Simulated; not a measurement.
Compare A (`CCC(=O)OC`) with its isomer B (`C=COCCO`).

Isolated molecules relaxed with PBE0-D4/def2-TZVP; ΔE leaves out vibrations. CBS: MP2 limit from def2 TZ/QZ plus the TZ coupled-cluster correction, frozen cores. DFT in def2-TZVPP. B3LYP here is the variant with VWN-RPA as its local correlation; programs differ in this. Each species was taken in one conformer, which may not be the lowest.

Problem. Which is lower in electronic energy at CCSD(T)/CBS, and by how much? (Best estimate.)

Solution. Computed: A, by 135.9 kJ/mol.

Problem. Give E(B) − E(A) in kJ/mol with HF/def2-TZVPP, B3LYP, CCSD/def2-TZVPP, CCSD(T)/def2-TZVPP, MP2/def2-TZVPP, PBE-D4, PBE0-D4. (An estimate is asked.)

Solution. Computed: HF/def2-TZVPP 150.6, B3LYP 141.4, CCSD/def2-TZVPP 139.9, CCSD(T)/def2-TZVPP 140.3, MP2/def2-TZVPP 145.1, PBE-D4 143.5, PBE0-D4 144.1. None reverses the order clearly.

Largest T1 diagnostic: 0.013.

In def2-TZVPP, CCSD(T) changes the Hartree–Fock value by −10.4 kJ/mol (the triples alone add +0.4 kJ/mol) and MP2 changes it by −5.5 kJ/mol.

Wall time of a run on species here: PBE0-D4/def2-TZVP vibrational analysis, 2.1 min. It ran on one NVIDIA H100 GPU, with 2 threads (processor not recorded). Shared GPU; development build.
